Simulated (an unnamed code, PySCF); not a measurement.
## Data sheet of H4Si (SMILES [SiH4])

**Molecular properties.** Dipole moment: 0.00 D (B3LYP/def2-TZVPD, PySCF) [1]. Dipole moment: 0.00 D (CAM-B3LYP/def2-TZVPD, PySCF) [2]. Dipole moment: 0.00 D (M06-2X/def2-TZVPD, PySCF) [3]. Dipole moment: 0.00 D (r2SCAN/def2-TZVPD, PySCF) [2]. Dipole moment: 0.00 D (r2SCAN/def2-TZVPD, PySCF) [1]. Highest occupied level: -9.67 eV (B3LYP/def2-TZVPD, PySCF) [1]. Highest occupied level: -9.67 eV (B3LYP/def2-TZVPD, PySCF) [3]. Highest occupied level: -11.07 eV (M06-2X/def2-TZVPD, PySCF) [3]. Highest occupied level: -8.52 eV (PBE/def2-TZVPD, PySCF) [2]. Highest occupied level: -8.87 eV (r2SCAN/def2-TZVPD, PySCF) [1]. Highest occupied level: -8.86 eV (r2SCAN/def2-TZVPD, PySCF) [2]. Mean static polarisability: 31.8 bohr³ (B3LYP/def2-TZVPD, PySCF) [1]. Mean static polarisability: 31.8 bohr³ (B3LYP/def2-TZVPD, PySCF) [3]. Mean static polarisability: 31.6 bohr³ (CAM-B3LYP/def2-TZVPD, PySCF) [2]. Mean static polarisability: 33.0 bohr³ (PBE/def2-TZVPD, PySCF) [2]. Mean static polarisability: 31.7 bohr³ (r2SCAN/def2-TZVPD, PySCF) [1]. Mean static polarisability: 31.8 bohr³ (r2SCAN/def2-TZVPD, PySCF) [2]. Orbital gap: 9.81 eV (B3LYP/def2-TZVPD, PySCF) [3]. Orbital gap: 9.81 eV (B3LYP/def2-TZVPD, PySCF) [1]. Orbital gap: 12.25 eV (CAM-B3LYP/def2-TZVPD, PySCF) [2]. Orbital gap: 9.50 eV (r2SCAN/def2-TZVPD, PySCF) [2]. Atomisation energy: 323.9 kcal/mol (CCSD(T)/CBS(cc-pV(Q+d)Z,cc-pV(5+d)Z) + [CCSDT(Q) - CCSD(T)]/cc-pV(T+d)Z + [CCSDTQ - CCSDT(Q)]/cc-pV(D+d)Z + core + X2C, the unnamed code) [4].

[1] gas phase, geometry TPSSh-D3(BJ)/def2-TZVPD. [2] gas phase, geometry ωB97X-D3(BJ)/def2-TZVPD. [3] gas phase, geometry B3LYP-D3(BJ)/def2-TZVPD. [4] electronic, to ground-state atoms. No spin-orbit coupling.

Read each number with its level of theory.
